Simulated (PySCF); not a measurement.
2-chloro-2-fluoropropane, C₃H₆ClF, SMILES CC(C)(F)Cl, point group Cs.

Level: PBE0/pcSseg-1 in PySCF (density fitting, grid level 2); geometry and Hessian at that level, cubic constants and property derivatives from steps of ±0.6 along each species' dimensionless normal coordinates, second-order vibrational perturbation theory. The parent has the commonest isotopes.

Equilibrium geometry (Å):

| atom | x | y | z |
| --- | --- | --- | --- |
| C1 | 1.2940 | 0.0973 | 0.1487 |
| C2 | -0.1335 | 0.4882 | -0.1333 |
| C3 | -1.1298 | -0.6418 | -0.1069 |
| F4 | -0.1826 | 1.0761 | -1.3719 |
| Cl5 | -0.6467 | 1.7595 | 1.0585 |
| H6 | 1.9410 | 0.9760 | 0.0838 |
| H7 | 1.6158 | -0.6352 | -0.6000 |
| H8 | 1.3866 | -0.3431 | 1.1449 |
| H9 | -2.1273 | -0.2647 | -0.3468 |
| H10 | -1.1535 | -1.1163 | 0.8776 |
| H11 | -0.8423 | -1.3855 | -0.8585 |

Problem. Give the equilibrium and ground-state rotational constants (MHz) of parent; ²H at 6.

Solution. 
```tsv
species	Ae	Be	Ce	A0	B0	C0	Δ0 (u Å²)	harmonic ZPE (cm⁻¹)
parent	4865.4	3141.4	3023.3	4824.2	3121.4	2999.9	-98.201	18998
²H at 6	4661.1	3135.4	2938.4	4622.5	3115.5	2915.8	-98.222	18289
```

Δ0 = Ic − Ia − Ib from the ground-state constants.

Problem. How is the parent's vibrational correction B0 − Be made up?

Solution. 
```json
{"axis": "a", "harmonic": "6.14", "Coriolis": "-3.24", "cubic": "-44.1", "total (MHz)": "-41.2"}
{"axis": "b", "harmonic": "3.21", "Coriolis": "-2.07", "cubic": "-21.2", "total (MHz)": "-20"}
{"axis": "c", "harmonic": "2.9", "Coriolis": "-1.31", "cubic": "-25", "total (MHz)": "-23.4"}
```

Problem. And its quartic centrifugal distortion constants from the harmonic force field?

Solution. Asymmetric top, A reduction, Ir representation: ΔJ = 0.542 kHz, ΔJK = 1.39 kHz, ΔK = -0.883 kHz, δJ = 0.017 kHz, δK = 0.501 kHz.

Problem. Which nuclear quadrupole couplings χaa, χbb, χcc (MHz) does the parent show, at equilibrium and averaged?

Solution. 35Cl at 5: -71.9, 37.7, 34.2 and -71.8, 37.7, 34.1.

A mode lies under 250 cm⁻¹, where this perturbation treatment is rough. Internal rotors are held in one well.

The PySCF run behind this (11 atoms in its input) took 24 min of wall time on one thread of AMD EPYC 7R13, with a peak memory of 0.54 GiB. The host was shared with other jobs, which can slow a run.
